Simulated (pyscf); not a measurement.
Single points on ωB97X-D3(BJ)/def2-SVP structures (PySCF, gas phase). MP2 and CC: frozen core, UHF for open shells. ΔMP2 is the change of the MP2 total energy from the triple- to the quadruple-zeta basis.

### Question
How much does it cost (ΔH, 298 K, CCSD(T)/def2-TZVPP + ΔMP2(QZVPP)) to split O=HfH–OH at its H–O bond into [O–HfH=O]• + H•?

### Answer
H–O to [O–HfH=O]• + H•: 509.8 kJ/mol. The radicals are drawn with the spin at the cut bond; how far it spreads was not checked. [O–HfH=O]• lies 227.4 kJ/mol over its isomer [O=Hf–OH]•, and others may lie lower still (electronic energy, ωB97M-D3(BJ)). The CCSD(T) − MP2 part came from the unnamed code, without density fitting, on the same reference. The frozen core leaves the outer d or s,p core shells of the metals and heavy elements correlated in the MP2 and CC values, and def2-TZVPP describes them poorly, which can shift differences by a few kcal/mol. Open-shell species with a d-block atom are single-reference here; other states, and whether the spin sits on metal or ligand, were not checked. Elements past Kr carry the def2 core potentials, without spin-orbit coupling.
